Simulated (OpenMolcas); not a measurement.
# S2 (sulfur dimer) at ROCCSD(T)/cc-pVTZ

What is the energy change on altering one bond length of S2 (sulfur dimer) at ROCCSD(T)/cc-pVTZ? 

The results are computed with OpenMolcas 26.06.

**1. The molecule**

S2: 2 atoms, total charge 0, spin state triplet. As SMILES, `S=S`. Geometry: the measured bond length.

Bond lengths: S1–S2 1.889 Å.

**2. A single-point energy at ROCCSD(T)/cc-pVTZ**

job.input reads:

```
* S2 CCSD(T)
&GATEWAY
BasLib = $CurrDir
Coord
2
bohr
S      0.00000000     0.00000000     0.00000000
S      0.00000000     0.00000000     3.57007059
Basis = cc-pVTZ
Group = NoSym
&SEWARD
&SCF
UHF
Spin = 3
PrOrbitals = 1 1
&RASSCF
FileOrb = $Project.UnaOrb
Spin = 3
Nactel = 2 0 0
Inactive = 15
Ras2 = 2
OutOrbitals = Canonical
OrbListing = Nothing
&MOTRA
JobIph
Frozen = 10
&CCSDT
CCT
Triples = 3
Iterations = 50
Extrapolation = 5 4
```

The basis set cc-pVTZ is read from a file made from the Basis Set Exchange's data (not shown).

Launch:

```console
$ export MOLCAS_MEM=1860
$ pymolcas job.input > job.log
```

The log of the run:

```text
--- Start Module: gateway ---
[...]
--- Stop Module: gateway /rc=_RC_ALL_IS_WELL_ ---
[...]
      Basis functions           68
[...]
       Convergence after  13 Iterations
[...]
::    Total SCF energy                               -795.0966632663
[...]
      Total spin, S                                     1.0172879304
[...]
      Number of active orbitals                  2
[...]
      Spin quantum number                      1.0
[...]
      Active orbitals                            2
[...]
      Number of CSFs                             1
[...]
      Number of root(s) required                 1
[...]
      Convergence after  7 iterations
[...]
      printout of CI-coefficients larger than  0.05 for root  1
      energy=    -795.081968
      conf/sym  11     Coeff  Weight
             1  uu   1.00000 1.00000
      Natural orbitals and occupation numbers for root  1
      sym 1:   1.000000   1.000000
      ************************************************************************************************************************
      *                                                    Final results                                                     *
[...]
::    RASSCF root number  1 Total energy:   -795.08196825
[...]
      Total electronic charge=   32.000000
      Total            charge=   -0.000000
[...]
      Dipole Moment (debye):
      Origin of the operator (angstrom)=    0.0000    0.0000    0.9446
                   X=  4.0038E-08               Y= -1.9646E-09               Z=  7.3420E-08           Total=  8.3650E-08
      Quadrupole Moment (debye*angstrom):
[...]
--- Start Module: motra ---
[...]
      *** WARNING: Default frozen orbitals is overwritten by user input.
      *** Default values:  10
[...]
--- Stop Module: motra /rc=_RC_ALL_IS_WELL_ ---
--- Start Module: ccsdt ---
[...]
      Convergence after                    13  Iterations
      Total energy (diff) :    -795.43486950      -0.00000003
[...]
 METHOD                       : CCSD+T(CCSD)+<T3(1)WT1>+<T3(1)UT2> = CCSD(T)
[...]
       CCSD     =      -795.4348695046529
[...]
--- Stop Module: ccsdt /rc=_RC_ALL_IS_WELL_ ---
[...]
```

Wall time 8.1 s (1 thread of Arm Neoverse V1, shared host); peak memory 0.41 GiB.

**3. The distorted shape**

job.inp reads:

```
* S2 CCSD(T)

&gateway
 baslib=$CurrDir
 coord
 2
 bohr
 S      0.00000000     0.00000000     0.35696926
 S      0.00000000     0.00000000     3.57007059
 basis=cc-pVTZ
 group=NoSym

&seward

&scf
 uhf
 spin=3
 prorbitals=1 1

&rasscf
 fileorb=$Project.UnaOrb
 spin=3
 nactel=2 0 0
 inactive=15
 ras2=2
 outorbitals=Canonical
 orblisting=Nothing

&motra
 jobiph
 frozen=10

&ccsdt
 cct
 triples=3
 iterations=50
 extrapolation=5 4
```

The basis set cc-pVTZ is read from a file made from the Basis Set Exchange's data (not shown).

Launch:

```console
$ export MOLCAS_MEM=1860
$ pymolcas job.inp > job.log
```

The log of the run:

```text
--- Start Module: gateway ---
[...]
--- Stop Module: gateway /rc=_RC_ALL_IS_WELL_ ---
[...]
      Basis functions           68
[...]
       Convergence after  13 Iterations
[...]
::    Total SCF energy                               -795.0690136375
[...]
      Total spin, S                                     1.0156856014
[...]
      Number of active orbitals                  2
[...]
      Spin quantum number                      1.0
[...]
      Active orbitals                            2
[...]
      Number of CSFs                             1
[...]
      Number of root(s) required                 1
[...]
      Convergence after  7 iterations
[...]
      printout of CI-coefficients larger than  0.05 for root  1
      energy=    -795.055023
      conf/sym  11     Coeff  Weight
             1  uu   1.00000 1.00000
      Natural orbitals and occupation numbers for root  1
      sym 1:   1.000000   1.000000
      ************************************************************************************************************************
      *                                                    Final results                                                     *
[...]
::    RASSCF root number  1 Total energy:   -795.05502259
[...]
      Total electronic charge=   32.000000
      Total            charge=   -0.000000
[...]
      Dipole Moment (debye):
      Origin of the operator (angstrom)=    0.0000    0.0000    1.0390
                   X=  1.9167E-08               Y=  2.6204E-08               Z=  4.0533E-08           Total=  5.1932E-08
      Quadrupole Moment (debye*angstrom):
[...]
--- Start Module: motra ---
[...]
      *** WARNING: Default frozen orbitals is overwritten by user input.
      *** Default values:  10
[...]
--- Stop Module: motra /rc=_RC_ALL_IS_WELL_ ---
--- Start Module: ccsdt ---
[...]
      Convergence after                    12  Iterations
      Total energy (diff) :    -795.40057969       0.00000003
[...]
 METHOD                       : CCSD+T(CCSD)+<T3(1)WT1>+<T3(1)UT2> = CCSD(T)
[...]
       CCSD     =      -795.4005796927476
[...]
--- Stop Module: ccsdt /rc=_RC_ALL_IS_WELL_ ---
[...]
```

Wall time 8.1 s (1 thread of Arm Neoverse V1, shared host); peak memory 0.41 GiB.

**4. Summary of results**

Level: ROCCSD(T)/cc-pVTZ, 10 core orbitals frozen.

| quantity | value |
| --- | --- |
| first shape: total energy | -795.45499 Eh |
| first shape: (T) correction | -20.12 mEh |
| distorted shape: total energy | -795.41839 Eh |
| distorted shape: (T) correction | -17.81 mEh |
| energy change with the S1–S2 bond shortened from 1.889 to 1.700 Å | 0.996 eV |

What this shows: With the S1–S2 bond shortened from 1.889 to 1.700 Å the energy rises by 1.00 eV (23.0 kcal/mol). The first shape isn't relaxed at this level, so the change isn't measured from a minimum.
